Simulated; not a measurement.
**One elementary step**

Start structure (C$_{3}$H$_{7}$F, closed shell), relaxed at PBE0-D4/def2-TZVP:

F1  (1.487, -0.937, -0.244)
C2  (0.529, 0.079, -0.217)
C3  (-0.646, -0.359, -1.054)
H4  (1.008, 0.955, -0.669)
C5  (0.182, 0.362, 1.222)
H6  (1.076, 0.627, 1.788)
H7  (-0.525, 1.193, 1.285)
H8  (-0.276, -0.517, 1.683)
H9  (-1.114, -1.245, -0.619)
H10  (-1.393, 0.437, -1.103)
H11  (-0.327, -0.595, -2.070)
(Å)

The step: C₃H₇F (CC(C)F) → C₃H₆ (C=CC) + HF; bonds formed: F1–H8; bonds broken: F1–C2, C5–H8. Computed with an electronic-structure code (basis: def2-TZVPP and def2-QZVPP); correlated methods freeze the cores. Extrapolation: Hartree–Fock as exp(−7.88 √X), correlation as X^−2.97. Energies below are by CCSD(T) at an estimated basis limit (MP2 extrapolated from triple and quadruple zeta, plus CCSD(T) − MP2 in triple zeta).

Question: What are the electronic barrier and the energy of the step, from the start structure to the end structure? (An estimate is asked for; the value comes from the calculation.)

Answer: Computed: Barrier 2.634 eV; step energy 0.526 eV (uphill); reverse barrier, their difference, 2.109 eV. Barrier and step energy count from the start structure, the reverse barrier from the end structure.

The saddle point: One imaginary mode of 1657i cm⁻¹.
| pair | start (Å) | saddle (Å) | end (Å) |
| --- | --- | --- | --- |
| F1–H8 | 2.65 | 1.31 | 0.94 |
| F1–C2 | 1.40 | 1.96 | 3.05 |
| C5–H8 | 1.09 | 1.30 | 2.13 |

Zero-point energy (harmonic, PBE0-D4): ZPE is 2.610 eV at the start and 2.415 eV at the saddle, so the barrier goes from 2.634 to 2.439 eV.

First-order rate constant out of the start structure at 298 K by transition-state theory, with harmonic vibrational free energies alone and no tunnelling: ΔA‡ = 2.439 eV, so k = (kB T/h) exp(−ΔA‡/kB T) ≈ 10^-28 s⁻¹ (an order of magnitude at best: rotation, the number of equivalent paths and anharmonicity are left out).

T1 diagnostic: at most 0.019.

For scale, one of the runs: CCSD(T)/def2-TZVPP, 222 basis functions, launched by `dft run in.yaml --threads 4 --pin off --events-out ev --progress --plain --max-ram 9574MiB`. Hardware: 4 CPU threads of an Intel Xeon Platinum 8259CL, shared host. Wall time 50 s; peak host memory 3.8 GiB.
